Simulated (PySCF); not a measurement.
**One shape, several levels: C5H8 (trans-1,3-Pentadiene)**

We compute a comparison of 6 runs (HF/STO-3G, HF/3-21G, CAM-B3LYP/def2-SVP, M06-2X/def2-SVP, wB97X/def2-SVP, SCS-MP2/def2-SVP) of C5H8 (trans-1,3-Pentadiene). 

The results are computed with PySCF 2.14.0.

1 further run of the same task is left out (set aside as unsound or not needed).

**1. The structure to begin with**

C5H8: 13 atoms, total charge 0, spin state singlet. As SMILES, `C=C/C=C/C`. The shape is that of a GFN2-xTB optimisation. This is one conformer, not always the lowest.

Bond lengths: C1–C2 1.329 Å, C2–C3 1.444 Å, C3–C4 1.333 Å, C4–C5 1.495 Å, C1–H6 1.078 Å, C1–H7 1.076 Å, C2–H8 1.083 Å, C3–H9 1.083 Å, C4–H10 1.082 Å, C5–H11 1.090 Å, C5–H12 1.090 Å, C5–H13 1.086 Å. Some angles: C1–C2–C3 123.8°, C2–C3–C4 123.9°, C3–C4–C5 123.9°, C1–C2–H8 120.1°, C3–C2–H8 116.1°, C2–C1–H6 121.4°, C2–C1–H7 122.2°, C2–C3–H9 116.3°, C4–C3–H9 119.8°, C3–C4–H10 119.4°.

**2. The energy at HF/STO-3G (run 1)**

Contents of job.py:

```python
from pyscf import gto

molecule = gto.Mole()
molecule.atom = '''
C       -0.864650       1.993330      -1.501680
C       -0.432100       1.436070      -0.374990
C       -0.074340       0.042450      -0.253760
C        0.354710      -0.518600       0.876350
C        0.722590      -1.962460       1.002580
H       -0.972590       1.419380      -2.407510
H       -1.124020       3.036110      -1.562190
H       -0.330620       2.033450       0.522440
H       -0.170130      -0.557680      -1.149710
H        0.447540       0.087210       1.767990
H       -0.135340      -2.595830       0.777980
H        1.511480      -2.219690       0.296310
H        1.067460      -2.193730       2.006210
'''
molecule.verbose = 3
molecule.max_memory = 1860
molecule.basis = 'sto-3g'
molecule.spin = 0
molecule.build()

myscf = molecule.RHF()
myscf.conv_tol = 1e-10
myscf.kernel()
if not myscf.converged:
    myscf = myscf.newton().run(myscf.mo_coeff, myscf.mo_occ)

etot = myscf.e_tot
print('E = %.10f Eh' % etot)
```

Started as:

```sh
$ OMP_NUM_THREADS=1 python job.py
```

The program printed:

```text
converged SCF energy = -191.601651201522
E = -191.6016512015 Eh
```

It took 1 s on 1 thread of Intel Xeon at 2.70GHz, shared host; peak memory 0.12 GiB.

**3. A single-point energy at HF/3-21G (run 2)**

Contents of job.py:

```python
from pyscf import gto, scf

mol = gto.M(
    atom='''
C     -0.864650     1.993330    -1.501680
C     -0.432100     1.436070    -0.374990
C     -0.074340     0.042450    -0.253760
C      0.354710    -0.518600     0.876350
C      0.722590    -1.962460     1.002580
H     -0.972590     1.419380    -2.407510
H     -1.124020     3.036110    -1.562190
H     -0.330620     2.033450     0.522440
H     -0.170130    -0.557680    -1.149710
H      0.447540     0.087210     1.767990
H     -0.135340    -2.595830     0.777980
H      1.511480    -2.219690     0.296310
H      1.067460    -2.193730     2.006210
''',
    basis='3-21g',
    verbose=3,
    max_memory=1860,
    spin=0,
)

mf = scf.RHF(mol)
mf.conv_tol = 1e-10
mf.kernel()
if not mf.converged:
    mf = mf.newton().run(mf.mo_coeff, mf.mo_occ)

e_tot = mf.e_tot
print('Final energy', e_tot)
```

Started as:

```sh
$ OMP_NUM_THREADS=1 python job.py
```

The program printed:

```text
converged SCF energy = -192.878664928993
Final energy -192.8786649289932
```

Run time: 1.1 s. Hardware: 1 thread of Intel Xeon at 2.70GHz, shared host; peak memory 0.11 GiB.

Runs 3 to 5 aren't shown in full; the table further down has their settings and results.

**4. The energy at SCS-MP2/def2-SVP (run 6)**

Contents of calc.py:

```python
# trans-1,3-Pentadiene
from pyscf import gto, mp

mol = gto.Mole()
mol.atom = '''
C       -0.864650       1.993330      -1.501680
C       -0.432100       1.436070      -0.374990
C       -0.074340       0.042450      -0.253760
C        0.354710      -0.518600       0.876350
C        0.722590      -1.962460       1.002580
H       -0.972590       1.419380      -2.407510
H       -1.124020       3.036110      -1.562190
H       -0.330620       2.033450       0.522440
H       -0.170130      -0.557680      -1.149710
H        0.447540       0.087210       1.767990
H       -0.135340      -2.595830       0.777980
H        1.511480      -2.219690       0.296310
H        1.067460      -2.193730       2.006210
'''
mol.verbose = 3
mol.max_memory = 1860
mol.basis = 'def2-svp'
mol.build()

myscf = mol.RHF()
myscf.conv_tol = 1e-10
myscf.kernel()
if not myscf.converged:
    myscf = myscf.newton().run(myscf.mo_coeff, myscf.mo_occ)

pt = mp.MP2(myscf, frozen=5).run()
etot = myscf.e_tot + 1.2 * pt.e_corr_os + pt.e_corr_ss / 3
print('Final energy', etot)
```

Started as:

```sh
$ OMP_NUM_THREADS=1 python calc.py
```

The program printed:

```text
converged SCF energy = -193.817841758418
E(RMP2) = -194.493735230227  E_corr = -0.675893471808803
E(SCS-RMP2) = -194.492497214679  E_corr = -0.674655456261121
Final energy -194.49249721467947
```

It took 3.9 s on 1 thread of Intel Xeon at 2.70GHz, shared host; peak memory 0.33 GiB.

**5. Overview of the runs**

```tsv
run	level	integration grid	frozen core orbitals	energy (Eh)	dipole moment (D) of the reference	HOMO energy (eV)	LUMO energy (eV)	wall time
1	HF/STO-3G	–	–	-191.601651	0.39	-6.85	6.72	1 s
2	HF/3-21G	–	–	-192.878665	0.54	-8.35	3.57	1.1 s
3	CAM-B3LYP/def2-SVP	5	–	-195.038088	0.61	-7.56	0.66	51 s
4	M06-2X/def2-SVP	5	–	-195.053347	0.59	-7.47	0.36	57 s
5	wB97X/def2-SVP	5	–	-195.105108	0.60	-8.58	1.62	45 s
6	SCS-MP2/def2-SVP	–	5	-194.492497	0.59	-8.45	3.32	3.9 s
```

**6. Outcome**

```
                                          quantity          value
                               run 6: total energy  -194.49250 Eh
       run 6: dipole moment (Hartree–Fock density)         0.59 D
        run 6: HOMO energy (Hartree–Fock orbitals)       -8.45 eV
        run 6: LUMO energy (Hartree–Fock orbitals)        3.32 eV
      run 6: HOMO–LUMO gap (Hartree–Fock orbitals)       11.77 eV
run 6: correlation energy (5 core orbitals frozen)     -674.7 mEh
```

In words: Over runs 1, 2, 3, 4, 5 the dipole moment (its size) runs from 0.39 D (HF/STO-3G) to 0.61 D (CAM-B3LYP/def2-SVP). The two ends differ in method and basis. Over runs 1, 2, 3, 4, 5 the HOMO–LUMO gap runs from 7.82 eV (M06-2X/def2-SVP) to 13.57 eV (HF/STO-3G). Totals of different functionals can't be ranked against each other. In run 1 the basis is minimal, so the values are rough. All runs together took 2.7 min, the longest 57 s.
